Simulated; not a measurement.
## Worked example: LiCl + C2H2F2 → LiF + C2H2ClF

Species: LiCl, singlet; C2H2F2 (vinylidene fluoride) `C=C(F)F`, singlet; LiF, singlet; C2H2ClF (fluorochloroethylene) `C=C(F)Cl`, singlet. The partners trade Cl for F: Li–Cl and C–F bonds give way to Li–F and C–Cl.

Shapes, held fixed at every level: PBE0-D4/def2-TZVP. Programs: an electronic-structure code. The zero-point and thermal change to 298 K, harmonic and unscaled (PBE0-D4/def2-TZVP), is -2.2 kJ/mol.

At CCSD(T)/def2-TZVPP; 1 Eh = 2625.50 kJ/mol:

```
species  energy (Eh)
   LiCl  -467.302589
 C2H2F2  -276.719057
    LiF  -107.300812
C2H2ClF  -636.703877
```

Problem. Work out ΔH(298 K) of the reaction at this level.

Solution. 
1. Products less reactants: (-107.300812) + (-636.703877) − [(-467.302589) + (-276.719057)] = 0.016957 Eh = +44.5 kJ/mol.
2. With the thermal change: +44.5 + (-2.2) = +42.3 kJ/mol.

Other levels give +32.8 (MP2/def2-TZVPP) to +96.9 kJ/mol (HF/def2-SVP). No measured value is set beside it here. Outer-core shells of Li are correlated, in sets that cover them unevenly.

Run times: 20 timed runs behind this (inputs of 2 to 6 atoms) needed 0.25 to 80 s of wall time each (median 1.9 s), on 2 threads of AMD EPYC 7R13 (where recorded). Some hosts were shared, and the program was a development build.
